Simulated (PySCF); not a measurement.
**doublet [CClF3]+ at 6 levels**

Wanted: a comparison of 6 runs (UHF/STO-3G, UHF/3-21G, U-wB97X/def2-SVPD, UM06-2X/def2-SVPD, UM06-L/def2-SVPD, UPBE0/def2-SVPD) of doublet [CClF3]+. The job is set up through a Python script.

The results are computed with PySCF 2.14.0.

2 further runs of the same task are left out: 1 that didn't finish, 1 set aside as unsound or not needed. Runs told in other sessions of the task aren't counted.

**1. The molecule**

[CClF3]+ has 5 atoms, charge +1, and is taken as a doublet. SMILES of the parent species: `FC(F)(F)Cl`. Geometry: relaxed at PBE0-D4/def2-TZVP. That shape belongs to the parent species and isn't relaxed for this state.

Bond lengths: F1–C2 1.322 Å, C2–F3 1.322 Å, C2–F4 1.322 Å, C2–Cl5 1.756 Å. Angles: F1–C2–F3 108.7°, F1–C2–F4 108.7°, F1–C2–Cl5 110.2°, F3–C2–F4 108.7°, F3–C2–Cl5 110.2°, F4–C2–Cl5 110.2°.

**2. A single-point energy at UHF/STO-3G (run 1)**

The input, run.py:

```python
from pyscf import gto, scf

mol = gto.M(
    atom='''
F    0.213700   0.019100   1.326100
C   -0.002200  -0.082500   0.026100
F   -1.249600  -0.474600  -0.167100
F    0.811700  -0.999000  -0.468500
Cl   0.276300   1.463300  -0.758000
''',
    charge=1,
    basis='sto-3g',
    spin=1,
    verbose=3,
    max_memory=1860,
)

mf = scf.UHF(mol)
mf.conv_tol = 1e-10
mf.kernel()
if not mf.converged:
    mf = mf.newton().run(mf.mo_coeff, mf.mo_occ)

e_tot = mf.e_tot
print('E(%s) = %.9f' % ('HF', e_tot))
```

Started as:

```console
$ OMP_NUM_THREADS=1 python run.py
```

Standard output:

```text
converged SCF energy = -785.698506174957  <S^2> = 0.75242932  2S+1 = 2.0024278
E(HF) = -785.698506175
```

It took 0.76 s on 1 thread of Arm Neoverse V1, shared host; peak memory 0.1 GiB.

**3. A single-point energy at UHF/3-21G (run 2)**

The input, calc.py:

```python
from pyscf import gto, scf

system = gto.Mole()
system.atom = [
    ('F', (0.213700, 0.019100, 1.326100)),
    ('C', (-0.002200, -0.082500, 0.026100)),
    ('F', (-1.249600, -0.474600, -0.167100)),
    ('F', (0.811700, -0.999000, -0.468500)),
    ('Cl', (0.276300, 1.463300, -0.758000)),
]
system.verbose = 3
system.max_memory = 1860
system.basis = '3-21g'
system.spin = 1
system.charge = 1
system.build()

hf = scf.UHF(system)
hf.conv_tol = 1e-10
hf.kernel()
if not hf.converged:
    hf = hf.newton().run(hf.mo_coeff, hf.mo_occ)

e_final = hf.e_tot
print('Final energy', e_final)
```

Started as:

```console
$ OMP_NUM_THREADS=1 python calc.py
```

Standard output:

```text
converged SCF energy = -791.178767489493  <S^2> = 0.75309051  2S+1 = 2.0030881
Final energy -791.1787674894932
```

Run time: 0.84 s. Hardware: 1 thread of Arm Neoverse V1, shared host; peak memory 0.11 GiB.

Runs 3 to 4 aren't shown in full; the table further down has their settings and results.

**4. A single-point energy at UM06-L/def2-SVPD (run 5)**

The input, calc.py:

```python
from pyscf import gto, dft

mol = gto.M(
    atom=[
    ('F', (0.213700, 0.019100, 1.326100)),
    ('C', (-0.002200, -0.082500, 0.026100)),
    ('F', (-1.249600, -0.474600, -0.167100)),
    ('F', (0.811700, -0.999000, -0.468500)),
    ('Cl', (0.276300, 1.463300, -0.758000)),
],
    spin=1,
    max_memory=1860,
    charge=1,
    basis='def2-svpd',
    verbose=3,
)

calc0 = dft.UKS(mol)
calc0.xc = 'm06-l'
calc0.grids.level = 5
calc0.conv_tol = 1e-10
calc0.kernel()
if not calc0.converged:
    calc0 = calc0.newton().run(calc0.mo_coeff, calc0.mo_occ)

energy = calc0.e_tot
print('E = %.10f Eh' % energy)
```

Started as:

```console
$ OMP_NUM_THREADS=1 python calc.py
```

Standard output:

```text
WARN: HOMO -0.352969937161938 >= LUMO -0.352969937161939

converged SCF energy = -796.936483252977  <S^2> = 0.75320157  2S+1 = 2.003199
E = -796.9364832530 Eh
```

Run time: 3.5 min. Hardware: 1 thread of Arm Neoverse V1, shared host; peak memory 0.69 GiB.

**5. The energy at UPBE0/def2-SVPD (run 6)**

The input, mol.xyz:

```xyz
5

F      0.213700     0.019100     1.326100
C     -0.002200    -0.082500     0.026100
F     -1.249600    -0.474600    -0.167100
F      0.811700    -0.999000    -0.468500
Cl     0.276300     1.463300    -0.758000
```

The input, input.py:

```python
from pyscf import gto, dft

system = gto.M(
    atom='mol.xyz',
    verbose=3,
    basis='def2-svpd',
    spin=1,
    max_memory=1860,
    charge=1,
)

mf = dft.UKS(system)
mf.xc = 'pbe0'
mf.conv_tol = 1e-10
mf.grids.level = 5
mf.kernel()
if not mf.converged:
    mf = mf.newton().run(mf.mo_coeff, mf.mo_occ)

e_final = mf.e_tot
print(f'total energy: {e_final:.8f} hartree')
```

Started as:

```console
$ OMP_NUM_THREADS=1 python input.py
```

Standard output:

```text
WARN: HOMO -0.373916468086869 >= LUMO -0.37391646808687

converged SCF energy = -796.509106148293  <S^2> = 0.75356444  2S+1 = 2.0035613
total energy: -796.50910615 hartree
```

Run time: 67 s. Hardware: 1 thread of Arm Neoverse V1, shared host; peak memory 0.66 GiB.

**6. Overview of the runs**

| run | level | integration grid | energy (Eh) | HOMO energy (eV) | LUMO energy (eV) | ⟨S²⟩ | wall time |
| --- | --- | --- | --- | --- | --- | --- | --- |
| 1 | UHF/STO-3G | – | -785.698506 | -21.00 | -9.95 | 0.752 | 0.76 s |
| 2 | UHF/3-21G | – | -791.178767 | -23.18 | -11.30 | 0.753 | 0.84 s |
| 3 | U-wB97X/def2-SVPD | 5 | -796.903730 | -21.21 | -13.59 | 0.753 | 85 s |
| 4 | UM06-2X/def2-SVPD | 5 | -796.847771 | -20.35 | -14.68 | 0.753 | 2 min |
| 5 | UM06-L/def2-SVPD | 5 | -796.936483 | -17.07 | -16.74 | 0.753 | 3.5 min |
| 6 | UPBE0/def2-SVPD | 5 | -796.509106 | -18.62 | -15.78 | 0.754 | 67 s |

**7. Results**

| quantity | value |
| --- | --- |
| run 6: total energy | -796.50911 Eh |
| run 6: HOMO energy (highest over α and β) | -18.62 eV |
| run 6: LUMO energy (lowest over α and β) | -15.78 eV |
| run 6: ⟨S²⟩ | 0.754 |

Totals of different functionals can't be ranked against each other. In run 1 the basis is minimal, so the values are rough. All runs together took 8.1 min, the longest 3.5 min.
